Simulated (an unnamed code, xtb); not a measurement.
**Ligand exchange: C4H10 + BH(CH3)(NH2) → C3H9N + BH(CH3)2**

Species: C4H10 (isobutane) `CC(C)C`, singlet; BH(CH3)(NH2), singlet; C3H9N `CC(C)N`, singlet; BH(CH3)2, singlet. The partners trade CH3 for NH2: C–CH3 and B–NH2 bonds give way to C–NH2 and B–CH3.

Shapes, held fixed at every level: PBE0-D4/def2-TZVP. Flexible molecules stand in one conformer, not always the lowest. Programs: unnamed code, xtb 6.7.1, xtb 6.7.1 later snapshot. The zero-point and thermal change to 298 K, harmonic and unscaled (PBE0-D4/def2-TZVP), is -6.1 kJ/mol.

| level | kind | ΔH(298 K) (kJ/mol) | less CCSD(T)/CBS estimate |
| --- | --- | --- | --- |
| GFN0-xTB | semi-empirical | +101.7 | -52.5 |
| r2SCAN-D4/def2-TZVPP | meta-GGA | +152.9 | -1.3 |
| BHLYP-D4/def2-TZVPP | global hybrid | +154.7 | +0.5 |
| wB97X-V/def2-TZVPP | range-separated hybrid | +150.8 | -3.4 |
| MP2/def2-SVP | perturbation theory | +169.5 | +15.3 |
| CCSD(T)/def2-SVP | coupled cluster or CI | +166.7 | +12.5 |
| CCSD/def2-TZVPP | coupled cluster or CI | +154.6 | +0.4 |
| CCSD(T)/CBS estimate | coupled cluster or CI | +154.2 | 0.0 |

The highest level, CCSD(T)/CBS estimate, gives ΔH(298 K) = +154.2 kJ/mol; the levels span +101.7 to +169.5. The column of differences is taken from that level and isn't an error. No measured value is set beside it here. The CBS estimate extrapolates MP2 from def2-TZVPP and def2-QZVPP and adds CCSD(T) − MP2 in the triple-zeta set, cores frozen.

Time and hardware: various AMD EPYC, Arm Neoverse and Intel Xeon processors (where recorded). For example: PBE0-D4/def2-TZVP vibrational analysis in the unnamed code (4 runs, 9 to 14 atoms), 65 s to 1.7 min each on 2 to 4 threads. Each time covers all that its run computed. Some hosts were shared, and the unnamed code was a development build.
